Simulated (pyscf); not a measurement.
Structures and frequencies: ωB97X-D3(BJ)/def2-SVP in PySCF. MP2 and CC: frozen core, UHF for open shells. ΔMP2 is the change of the MP2 total energy from the triple- to the quadruple-zeta basis.

Problem. Estimate the classical barrier height and the reaction energy of H₂C=NH + acetylene (HC≡CH) → cyclic C₃H₅N (SMILES [CH]C1CN1) [singlet] at CCSD(T)/def2-TZVPP + ΔMP2(QZVPP). The step runs on the singlet surface, breaks none and forms C–C, C–N; take the separated reactants as zero.

Solution. ΔE‡ = 2.17 eV, ΔE = +1.73 eV. Zero-point energy shifts the barrier by +0.06 eV. It is a cycloaddition, with an imaginary mode of 747i cm⁻¹. On the reactant side the descent ends in a complex (not fully relaxed), 0.18 eV under the separated species and 2.33 eV under the saddle at ωB97X-D3(BJ)/def2-TZVP. On the product side the descent ends in a point that may be a rotor saddle (no frequency run), 0.11 eV over the lowest minimum found and 0.63 eV under the saddle at ωB97X-D3(BJ)/def2-TZVP. cyclic C₃H₅N (SMILES [CH]C1CN1) [singlet] lies 4.51 eV over its isomer H₃C–CH₂–C≡N (electronic energy, ωB97M-D3(BJ)/def2-TZVP). One saddle was located; it need not be the lowest between these sides. The CCSD(T) − MP2 part came from the unnamed code, without density fitting, on the same reference.
